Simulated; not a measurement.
CH$_{5}$Si (SMILES C[SiH2-]), charge -1, singlet, at the geometry of the source list (a gas-phase anion, which may not be bound at this level); CCSD(T)/STO-3G.

The input:
Input:
```yaml
crystal:
  periodic: [false, false, false]
  atoms:
    - {symbol: C, position_ang: [0.00000000, 0.19874800, -0.78725300]}
    - {symbol: Si, position_ang: [0.00000000, 0.19874800, 1.09291600]}
    - {symbol: H, position_ang: [0.00000000, -0.82101400, -1.17915000]}
    - {symbol: H, position_ang: [-0.88314000, 0.70862900, -1.17915000]}
    - {symbol: H, position_ang: [0.88314000, 0.70862900, -1.17915000]}
    - {symbol: H, position_ang: [-1.20484400, -0.49686900, 1.61589500]}
    - {symbol: H, position_ang: [1.20484400, -0.49686900, 1.61589500]}
basis:
  gaussian:
    orbitals: STO-3G
total_charge: -1
magnetization: {spin_polarized: false}
correlation: {method: ccsd_t}
```

It wrote (shortened):

```
Functional definition: HF
230 factors; integrals over basis functions are off by at most 2.2e-5 eV
mean field evaluation 1: about -8860.3470 eV, gradient 1.6e1 eV
mean field evaluation 2: about -8860.4132 eV, gradient 1.6e1 eV
mean field evaluation 4: about -8861.5026 eV, gradient 1.2e0 eV
mean field evaluation 8: about -8861.5132 eV, gradient 1.2e-6 eV
mean field evaluation 16: about -8861.4559 eV, gradient 3.4e-2 eV
mean field -8861.51320080 eV, -325.6546035799 hartree, gradient 4.5e-7 eV, S^2 0.000000; 0 other end points of the search recorded, 0 dependent functions left out
6 core orbitals not correlated
reference -8861.51320080 eV, -325.6546035799 hartree; 7, 7 occupied and 6, 6 virtual orbitals, 230 factors
second order -2.30115081 eV of doubles, -0.00000000 eV of singles
cycle   1  -2.88008558 eV  change   -5.8e-1 eV  update   5.8e-2
cycle   2  -3.17220006 eV  change   -2.9e-1 eV  update   2.2e-2
cycle   3  -3.18197240 eV  change   -9.8e-3 eV  update   4.0e-3
cycle   4  -3.18365556 eV  change   -1.7e-3 eV  update   1.3e-3
cycle   5  -3.18356519 eV  change    9.0e-5 eV  update   3.7e-4
cycle   6  -3.18334266 eV  change    2.2e-4 eV  update   1.2e-4
cycle   7  -3.18334608 eV  change   -3.4e-6 eV  update   2.6e-5
cycle   8  -3.18334595 eV  change    1.3e-7 eV  update   6.4e-6
perturbative correction -0.01652639 eV, -0.0006073335 hartree
Total energy: -8864.71307313 eV, -325.7721967193 hartree
```
